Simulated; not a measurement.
The input, for the program:

```yaml
crystal:
  periodic: [false, false, false]
  atoms:
    - {symbol: Ga, position_ang: [0.000000, 0.000000, 3.143480]}
    - {symbol: Be, position_ang: [0.000000, 0.000000, -0.571243]}
    - {symbol: H, position_ang: [0.000000, 0.000000, -2.572236]}
basis:
  gaussian: {orbitals: pcseg-2}
magnetization: {spin_polarized: false}
hamiltonian: {xc: {name: PBE}}
correlation: {method: bccd, electrons: valence}
```

```sh
$ dft run in.yaml --threads 1 --pin off --events-out ev --progress --plain --max-ram 2393MiB
```

(1) Roughly how long does this take on 1 thread of Arm Neoverse V1, shared host, and how much host memory?

```
514 factors; integrals over basis functions are off by at most 8.2e-4 eV
mean field evaluation 1: about -52781.3988 eV, gradient 2.5e1 eV
mean field evaluation 2: about -52781.3939 eV, gradient 2.5e1 eV
mean field evaluation 4: about -52781.6859 eV, gradient 1.5e1 eV
mean field evaluation 8: about -52783.8897 eV, gradient 1.0e0 eV
mean field evaluation 16: about -52783.8996 eV, gradient 7.3e-5 eV
mean field evaluation 32: about -52767.5490 eV, gradient 2.6e1 eV
mean field -52783.89960775 eV, -1939.7725323725 hartree, gradient 6.7e-6 eV, S^2 0.000000; 0 other end points of the search recorded, 0 dependent functions left out
9 core orbitals not correlated, not the lowest: weight in the atoms' cores, before any rotation towards them, 1.000 or more for the frozen orbitals, at most 0.000 for the correlated occupied ones
reference -52743.68845472 eV, -1938.2947997549 hartree; 9, 9 occupied and 54, 54 virtual orbitals, 514 factors
second order -4.96085473 eV of doubles, -0.69971586 eV of singles
cycle   1  -5.41514392 eV  change    2.0e-1 eV  update   1.2e-1
cycle   2  -5.75579782 eV  change   -3.4e-1 eV  update   5.1e-2
cycle   3  -5.88349926 eV  change   -1.3e-1 eV  update   2.8e-2
cycle   4  -5.88369028 eV  change   -1.9e-4 eV  update   9.4e-3
cycle   5  -5.88863556 eV  change   -4.9e-3 eV  update   5.8e-3
cycle   6  -5.88901745 eV  change   -3.8e-4 eV  update   2.1e-3
cycle   7  -5.88822780 eV  change    7.9e-4 eV  update   9.5e-4
cycle   8  -5.88833055 eV  change   -1.0e-4 eV  update   4.2e-4
cycle   9  -5.88866500 eV  change   -3.3e-4 eV  update   2.1e-4
cycle  10  -5.88877041 eV  change   -1.1e-4 eV  update   1.0e-4
cycle  11  -5.88875836 eV  change    1.2e-5 eV  update   4.5e-5
cycle  12  -5.88878657 eV  change   -2.8e-5 eV  update   1.4e-5
cycle  13  -5.88877753 eV  change    9.0e-6 eV  update   5.5e-6
Total energy: -52749.57723225 eV, -1938.5112083375 hartree
```

Answers

(1) 2.8 s wall and 0.17 GiB.
